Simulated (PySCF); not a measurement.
Dipole moment of organic and small non-metal molecules, at PBE and at B3LYP.

Values in D, from PySCF. Where two bases are given, the first is that of PBE. B3LYP is a level with its own limits.

```tsv
system	basis	PBE	B3LYP	PBE − B3LYP
dimethyl ether singlet	def2-TZVP	1.08	1.19	-0.10
aniline singlet	def2-TZVP	1.85	1.74	0.11
C=Cc1ccc(OC(=O)OC)cc1 singlet	def2-SVP	0.84	0.71	0.13
Cc1cccc(C(F)(F)F)c1 singlet	def2-SVP	2.80	3.01	-0.22
C1CO1 singlet	def2-TZVP	1.70	1.87	-0.16
CCc1ccc(C=O)cc1 singlet	def2-SVP	3.72	3.78	-0.05
C=CC1CCCCC1 singlet	def2-SVP	0.41	0.38	0.03
Cc1ccsc1-c1ccco1 singlet	def2-SVP	0.41	0.31	0.09
C#CCN singlet	def2-TZVP	1.65	1.67	-0.02
CC/C=C\CC singlet	def2-SVP	0.26	0.24	0.02
```

The mean difference from B3LYP is -0.02 D (median 0.00) and the mean absolute one 0.09 D (median 0.10); PBE lies above in 5 and below in 5 of 10 cases. It is closest for C#CCN singlet (-0.02), CC/C=C\CC singlet (0.02), C=CC1CCCCC1 singlet (0.03) and furthest off for Cc1cccc(C(F)(F)F)c1 singlet (-0.22), C1CO1 singlet (-0.16), C=Cc1ccc(OC(=O)OC)cc1 singlet (0.13).
